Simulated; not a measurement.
**Zinc-blende AlSb: smallest direct gap on the k points sampled by level of theory**

No measured value is used here.

```csv
level (code),value (eV),cell (Å³/atom)
LDA+SOC,1.22,28.87
RPBE,___,28.87
PBE-D3(BJ),1.56,29.06
PBE-D4,1.57,29.02
r²SCAN+SOC,___,28.87
HSE06+SOC,2.19,28.87
PBE0,3.01,28.87
r²SCAN0,3.32,28.87
G0W0@PBE0,___,28.87
```

Q: Some entries are withheld; supply them.

A: 
- RPBE, value (eV): 1.73
- r²SCAN+SOC, value (eV): 2.00
- G0W0@PBE0, value (eV): 2.87 ± 0.01

Computed values are for a static lattice. Spin–orbit coupling is included only where a level's name says +SOC; with heavier elements it mostly lowers gaps and can invert bands.  A ± on a computed value is a rough bar: the spread of its extrapolation, a floor set from checks against published values, or a statistical error. G0W0@PBE0: GW on a hybrid start was not checked against another program. Values are at the measured cell; PBE-D3(BJ) at the level's own equilibrium cell; PBE-D4 at the level's own equilibrium cell. Cutoffs and k meshes differ between the levels. The program's density-functional and Hartree–Fock values are scalar-relativistic unless marked +SOC, with PAW data made under PBE.
